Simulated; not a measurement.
Redistribution: C2H5F + C3H8S → C2H6S + C3H7F

Species: C2H5F `CCF`, singlet; C3H8S (2-propanethiol) `CC(C)S`, singlet; C2H6S (ethanethiol) `CCS`, singlet; C3H7F (2-fluoropropane) `CC(C)F`, singlet. The partners trade F for SH; both sit on C, so the bond types are kept.

Shapes, held fixed at every level: PBE0-D4/def2-TZVP. Flexible molecules stand in one conformer, not always the lowest. Programs: an electronic-structure code. The zero-point and thermal change to 298 K, harmonic and unscaled (PBE0-D4/def2-TZVP), is -0.6 kJ/mol.

Question: Estimate ΔH(298 K) of this reaction.

Answer: The highest level, CCSD(T)/CBS estimate, gives ΔH(298 K) = -11.4 kJ/mol; the levels span -16.2 to -9.2. The column of differences is taken from that level and isn't an error. No measured value is set beside it here. The CBS estimate extrapolates MP2 from def2-TZVPP and def2-QZVPP and adds CCSD(T) − MP2 in the triple-zeta set, cores frozen. Core time is wall time times threads, on shared x86 and Arm servers, and rough.

```csv
level,kind,ΔH(298 K) (kJ/mol),less CCSD(T)/CBS estimate,core time (sum over the molecules)
HF/def2-SVP,Hartree–Fock,-14.6,-3.2,–
HF/def2-TZVPP,Hartree–Fock,-16.2,-4.8,–
B3LYP-D4/def2-TZVPP,global hybrid,-12.2,-0.8,31 s
PBE0-D4/def2-TZVPP,global hybrid,-12.3,-0.9,22 s
r2SCAN0-D4/def2-TZVPP,global hybrid,-13.8,-2.4,32 s
B2PLYP/def2-TZVPP,double hybrid,-13.2,-1.8,38 s
CCSD(T)/def2-SVP,coupled cluster or CI,-9.2,+2.2,23 s
CCSD(T)/CBS estimate,coupled cluster or CI,-11.4,0.0,10 min
```

Timing: 28 of the runs behind this (inputs of 8 to 12 atoms) took 0.85 s to 2 min of wall time each (median 2.8 s), on 2 to 4 threads of Intel Xeon Platinum 8259CL (where recorded). Of these: PBE0-D4/def2-TZVPP single point (4 runs), 1.6 to 2.5 s each; PBE0-D4/def2-TZVP vibrational analysis (4 runs), 30 s to 2 min each. This isn't a like-for-like benchmark. Some hosts were shared with other jobs. The program was a development build.
